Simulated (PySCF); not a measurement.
**Two-photon absorption: `C=C=C=CC`, C$_{5}$H$_{6}$**

Geometry (Å), atoms numbered from 1 in this order:
```xyz
11

C     2.8668    0.1045    0.0163
C     1.5653    0.2596   -0.0163
C     0.3104    0.4080   -0.0476
C    -0.9935    0.5591   -0.0803
C    -1.9821   -0.5548    0.0065
H     3.5383    0.9542   -0.0514
H     3.3140   -0.8795    0.1120
H    -1.3919    1.5680   -0.1778
H    -1.4865   -1.5201    0.1031
H    -2.6462   -0.4139    0.8653
H    -2.6184   -0.5747   -0.8841
```

Method: TDDFT CAM-B3LYP/def2-TZVPD excited states, vertical, gas phase in PySCF 2.14.0. Geometry: PBE0-D3(BJ)/def2-TZVP.

**Question.** Give the one- and two-photon strengths of the lowest singlets.

**Answer.** δ for parallel linear polarisation; σ at the peak of a Lorentzian of half width 0.1 eV, single beam; Ω is circular over linear.
| state | E (eV) | f | photon λ (nm) | δ (au) | σ (GM) | Ω | main |
| --- | --- | --- | --- | --- | --- | --- | --- |
| S1 | 4.19 | 0.000 | 591 | <0.1 | 0.00 | – | HOMO−1→LUMO 0.99 |
| S2 | 5.33 | 0.545 | 465 | 34.5 | 0.36 | 0.44 | HOMO→LUMO 0.92 |
| S3 | 5.61 | 0.000 | 442 | 2.67 | 0.03 | 1.50 | HOMO→LUMO+1 0.45, HOMO→LUMO+4 0.31 |
| S4 | 6.15 | 0.004 | 403 | 62.1 | 0.86 | 1.50 | HOMO→LUMO+1 0.42, HOMO→LUMO+2 0.37 |
| S5 | 6.75 | 0.066 | 367 | 32.7 | 0.55 | 0.36 | HOMO−1→LUMO+1 0.77, HOMO−1→LUMO+2 0.14 |
| S6 | 6.83 | 0.026 | 363 | 67.5 | 1.15 | 1.50 | HOMO→LUMO+2 0.43, HOMO→LUMO+4 0.27 |

Among these, the strongest one-photon state is S2, the strongest two-photon state S6, with a dipole change of 1.0 D (relaxed, norm of the difference vector).

The PySCF run behind this (11 atoms in its input) took 29 s of wall time on one thread of Intel Xeon Platinum 8488C. The host was shared, so the time is rough.
